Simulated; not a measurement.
A run for the program: R-PBE/def2-TZVPPD on H2S (SMILES S) with ghost functions, monomers drawn apart or pushed together. Files ending in .json are basis or fitting sets from the Basis Set Exchange.

Input:
```yaml
crystal:
  periodic: [false, false, false]
  atoms:
    - {symbol: S, position_ang: [0.24684623, 0.10910545, 4.97751095]}
    - {symbol: H, position_ang: [-0.27300356, 1.33949624, 4.84309974]}
    - {symbol: H, position_ang: [-0.95689749, -0.47581364, 4.87263626]}
basis:
  gaussian:
    orbitals: def2-TZVPPD.json
    ghost_atoms:
      - {symbol: Si, position_ang: [0.03021972, -0.04359007, -0.28747626]}
      - {symbol: H, position_ang: [-0.70531116, 1.12782493, 0.23898639]}
      - {symbol: H, position_ang: [-0.11048240, -0.07116418, -1.76353628]}
      - {symbol: H, position_ang: [-0.54497672, -1.28611747, 0.27249975]}
      - {symbol: H, position_ang: [1.46224075, 0.05875849, 0.06319781]}
hamiltonian:
  xc: {name: PBE}
scf: {lower_state_search: off}
```

The head of its log:

```
WARN dft: RAYON_NUM_THREADS=1 ignored (pool sized by the plan → 1); use --threads N
Functional definition: PBE
these checks for a lower state are left out or cut short: stability, starts, cluster_reference, orbital_swaps, neighbouring_geometries, increment
integrals: 0.09 GiB planned
946 factors; their error is unknown
mean field: 0.65 GiB planned
mean field evaluation 1: about -10862.7943 eV, gradient 1.6e1 eV
mean field evaluation 2: about -10862.7195 eV, gradient 1.9e1 eV
```

### Question
Give the final energy of this run.

### Answer
-399.2293 hartree.
